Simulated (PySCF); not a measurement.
HLi, triplet, at the geometry of the source list (a higher spin typed on purpose: for a closed-shell molecule this is an excited state), with bond 2-1 at 1.4 times its length; PySCF with CASCI(4,4)+NEVPT2/6-31G*.

Input for PySCF:
```python
from pyscf import gto, scf, mcscf, mrpt
import numpy

mol = gto.M(
    atom='''
Li    0.409200    0.099800   -0.548300
H    -0.736560   -0.179640    0.986940
''',
    basis='6-31g*',
    charge=0,
    spin=2,
    verbose=3,
)

mf = scf.ROHF(mol)
mf.kernel()
mc = mcscf.CASCI(mf, 4, 4)
mc.fix_spin_(ss=2.0)
mc.kernel()
occ = numpy.linalg.eigvalsh(mc.fcisolver.make_rdm1(mc.ci, mc.ncas, mc.nelecas))[::-1]
ss = mc.fcisolver.spin_square(mc.ci, mc.ncas, mc.nelecas)[0]
print('natural occupations', occ.round(4), ' <S^2>', round(ss, 4))
e2 = mrpt.NEVPT(mc).kernel()
print('E(NEVPT2) = %.10f' % (mc.e_tot + e2))
```

It wrote (shortened):

```
converged SCF energy = -7.91015580985204
CASCI E = -7.91015697174922  E(CI) = -8.73019376999567  S^2 = 2.0000000
natural occupations [2. 1. 1. 0.]  <S^2> 2.0

WARN: Active orbitals [0] (occs = [1.99999954]) are canonicalized with core orbitals

WARN: Active orbitals [3] (occs = [9.11531429e-07]) are canonicalized with external orbitals

Sr    (-1)',   E = -0.00008115011620
Si    (+1)',   E = -0.00000000000000
Sijrs (0)  ,   E = 0.00000000000000
Sijr  (+1) ,   E = -0.00000000000000
Srsi  (-1) ,   E = -0.00000000000000
Srs   (-2) ,   E = -0.00035885455776
Sij   (+2) ,   E = 0.00000000000000
Sir   (0)' ,   E = -0.00000000000000
Nevpt2 Energy = -0.000440004673964
E(NEVPT2) = -7.9105969764
```
